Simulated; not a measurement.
C3H6N2 can be A, `CC1N=C1N`, or B, `CN1C=NC1`.

Isolated molecules relaxed with PBE0-D4/def2-TZVP; ΔE leaves out vibrations. CCSD(T)/CBS adds triple-zeta CCSD(T) − MP2 to the extrapolated MP2 energy (def2 sets, frozen cores). DFT in def2-TZVPP. One conformer a species, not always the lowest.

A:

```xyz
11

C     0.3016   -0.5491    1.4780
C     0.5467   -0.5851   -0.0037
N    -0.5521   -1.1216   -0.9214
C    -0.2765    0.1063   -0.9492
N    -0.6085    1.2482   -1.5581
H     0.9643    0.1667    1.9741
H    -0.7315   -0.2693    1.6934
H     0.4855   -1.5321    1.9201
H     1.5630   -0.8547   -0.2969
H    -1.4314    1.2731   -2.1370
H    -0.2611    2.1176   -1.1994
```

B:

```xyz
11

C    -0.345   -0.740    1.142
N    -0.139   -0.374   -0.235
C     1.092   -0.154   -0.829
N     0.890    0.956   -1.452
C    -0.435    0.960   -0.803
H     0.077   -0.015    1.853
H    -1.414   -0.839    1.339
H     0.118   -1.712    1.328
H     1.970   -0.798   -0.805
H    -0.534    1.741   -0.045
H    -1.280    0.975   -1.494
```

(1) Which is lower in electronic energy at CCSD(T)/CBS, and by how much? (Best estimate.)

(2) Give E(B) − E(A) in kcal/mol with PBE-D4, MP2/def2-TZVPP, HF/def2-TZVPP, r2SCAN-D4, CCSD(T)/def2-TZVPP, PBE0-D4, CCSD/def2-TZVPP. (An estimate is asked.)

Largest T1 diagnostic: 0.013.

Results:

(1) The calculation gave: A, by 6.3 kcal/mol.

(2) The program gave: PBE-D4 7.9, MP2/def2-TZVPP 7.9, HF/def2-TZVPP 6.8, r2SCAN-D4 8.9, CCSD(T)/def2-TZVPP 5.9, PBE0-D4 7.8, CCSD/def2-TZVPP 6.1. None reverses the order clearly.

Wall times of runs on species here (11 atoms): PBE0-D4/def2-TZVPP single point (2 runs), 2.2 to 3.4 s each; PBE-D4/def2-TZVPP single point (2 runs), 2.6 to 9.5 s each; PBE0-D4/def2-TZVP relaxation (2 runs), 27 to 37 s each; CCSD(T)/def2-TZVPP single point (2 runs), 1.7 to 2.1 min each. They ran on 4 threads of Arm Neoverse V2 or Intel Xeon Platinum 8259CL. The hosts were shared, and the program was a development build.
